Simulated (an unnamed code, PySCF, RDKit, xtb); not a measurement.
# C3H2P−: a search for the lowest isomer

Given the formula C3H2P− (charge -1) and nothing else, which arrangement of the atoms is the most stable in the gas at 298.15 K, and what are its properties?

Plan: many cheap relaxations first (GFN2-xTB), then density-functional screening, relaxation at B3LYP-D3(BJ)/def2-SVPD, vibrations and a final energy. The numbers are computed, not measured.

4 further runs of the same task are left out: 4 set aside as unsound or not needed.

### Step 1. Drawing up candidates

All bonding patterns within simple valence rules are listed by program: one Lewis structure each, at most two rings and one unusual centre or charged pair. O–O, O–halogen and N–halogen bonds and N–N–N chains are not drawn. That gives 33 candidates, of which 2 could not be built in three dimensions.

c029 [P-]=C1[C]C1 (triplet); c096 [C-]#[P@@H]C#C; c099 [C-]#P1C=C1; c149 C1=C2[P-][C@H]12; c188 [C-]#[P@H]C#C; c215 [C-]1=C2[P@H][C@H]12; c273 [P-]=c1cc1; c277 [C-]1=C2[P@H2+][C-]12; c329 [C-]#C[C-]=[PH2+]; c359 [C]=CC=[P-]; c367 C=C=C=[P-]; c388 C#CP=[CH-]; c390 c1c2[cH-]p1-2; c461 [CH-]=C1C=P1; c485 [CH-]=C=C=P; c487 C#CC=[P-]; c548 [C]=C1C[P-]1; c553 [C-]1=C2C[P@]12; c561 [C-]#CP=C; c563 [C-]#C[P@@H]#C; c585 [P-]=C1[C]C1; c642 [CH-]=CC#P; c768 [C-]#[P+]C=[CH-]; c831 [C-]1=C2[P@@H][C@H]12; c843 [C]1[C@@H]2[P-][C@H]12; c847 [C-]#CC=P; c935 [C-]#C[P@H]#C; c936 [C-]#P=C=C; c937 [C]=CC=[P-] (triplet).

Candidates are built by distance geometry, with a force field where one applies, in up to four conformers (letters a to d). 7 starts with atoms placed at random are added, to find patterns that the rules miss.

Q: Predict the outcome of this search (final energies at CCSD(T)/def2-SVPD + MP2/def2-TZVPPD - MP2/def2-SVPD).

| quantity | value |
| --- | --- |
| lowest structure found | C=C=C=[P-], singlet, Cs |
| next finalist | [C-]#CC=P, singlet, 12.5 kcal/mol higher in G |
| share at equilibrium, among the finalists | 100.0 % |
| harmonic wavenumbers, lowest and highest (B3LYP-D3(BJ)/def2-SVPD) | 97 and 3034 cm⁻¹ |
| rotational constants, same geometry | 5.093, 0.08447, 0.08309 cm⁻¹ |
| HOMO energy (PBE0/def2-TZVPD) | 0.22 eV |
| LUMO energy (PBE0/def2-TZVPD) | 2.87 eV |
| HOMO–LUMO gap (to an unbound level, set by the basis) (PBE0/def2-TZVPD) | 2.65 eV |
| lowest excitation (TD-CAM-B3LYP/def2-SVPD) | 1.09 eV (f = 0.000) |
| strongest of the states computed, same level | 5.45 eV (f = 0.123) |
| lowest triplet excitation, same level, Tamm-Dancoff | 0.74 eV |
| vertical detachment energy | 1.49 eV |
| vertical triplet less singlet | +0.71 eV |

The search ends on `C=C=C=[P-]`. Among the finalists first place is clear (12.5 kcal/mol); structures outside the list aren't covered. r2SCAN-D4/def2-SVPD, B3LYP-D3(BJ)/def2-SVPD and MP2/def2-SVPD already put its bonding pattern lowest among the structures in one piece; HF/def2-SVPD favours the triplet C=C=C=[P-]. A large T1 diagnostic among the finalists warns that one reference determinant may not suffice. It concerns: the winner; the finalist [C-]#CC=P (singlet). In an anion, excitations above the detachment energy lie in the continuum and hang on the basis, so they needn't be bound states. Lowest found is not proven lowest: the search is finite, and each finalist counts with one conformer. Patterns outside the rules of the enumeration were met only by chance.
